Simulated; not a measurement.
## Cost against result

The pair of HCN (SMILES C#N, atoms 1–3) and SO2 (SMILES O=S=O, atoms 4–6), both closed shells, in one local arrangement (a lower one may exist), relaxed at PBE0-D4/def2-TZVP:

C1  (-0.095, 0.268, -2.047)
N2  (0.005, -0.298, -1.057)
H3  (-0.189, 0.797, -2.971)
O4  (-1.153, -0.168, 2.128)
S5  (0.145, -0.723, 1.890)
O6  (1.288, 0.124, 2.057)
(Å)

Interaction energies are counterpoise-corrected; the time is that of the whole pair.

Basis: as named in each row; cores frozen in the correlated methods. B3LYP uses VWN-RPA correlation. Extrapolation: Hartree–Fock as exp(−7.88 √X), correlation as X^−2.97.

Times are rough, for one single point on 4 threads of a shared host (Arm Neoverse V1).

The estimate by CCSD(T) at an estimated basis limit (MP2 extrapolated from triple and quadruple zeta, plus CCSD(T) − MP2 in triple zeta) is -13.4 kJ/mol.

| method | basis | time (s) | interaction energy (kJ/mol) | method less estimate |
| --- | --- | --- | --- | --- |
| HF | STO-3G | under 1 | -7.7 | 5.7 |
| PBE-D4 | STO-3G | under 1 | -7.8 | 5.7 |
| SPW92 | def2-SVP | under 1 | -19.0 | -5.6 |
| PBE-D4 | def2-SVP | under 1 | -14.0 | -0.5 |
| B3LYP-D4 | 6-31G | under 1 | -19.8 | -6.4 |
| PBE0-D4 | def2-SVP | under 1 | -15.4 | -2.0 |
| PBE-D4 | def2-TZVPPD | 2 | -14.4 | -1.0 |
| revPBE-D4 | def2-TZVPPD | 2 | -13.3 | 0.2 |
| CCSD(T) | def2-SVP | 2 | -8.8 | 4.6 |
| BLYP-D4 | def2-TZVPPD | 2 | -13.9 | -0.5 |
| PBE0-D4 | def2-TZVPPD | 2 | -14.9 | -1.4 |
| HSE06-D4 | def2-TZVPPD | 2 | -14.8 | -1.3 |
| B3LYP-D4 | def2-TZVPPD | 2 | -15.0 | -1.6 |
| wB97M-V | def2-SVP | 2 | -15.1 | -1.7 |
| r2SCAN-D4 | def2-TZVPPD | 3 | -13.5 | -0.1 |
| B2PLYP | def2-TZVPPD | 4 | -10.6 | 2.8 |
| wB97X-V | def2-TZVPPD | 5 | -14.3 | -0.9 |
| B97M-V | def2-TZVPPD | 6 | -13.7 | -0.3 |
| wB97M-V | def2-TZVPPD | 6 | -14.3 | -0.9 |
| MP2 | def2-QZVPPD | 11 | -13.8 | -0.4 |
| CCSD(T) | def2-TZVPPD | 83 | -12.0 | 1.4 |

No T1 diagnostic of these runs exceeds 0.022. The restricted Hartree–Fock reference is unstable towards an unrestricted one at one or more of these structures.
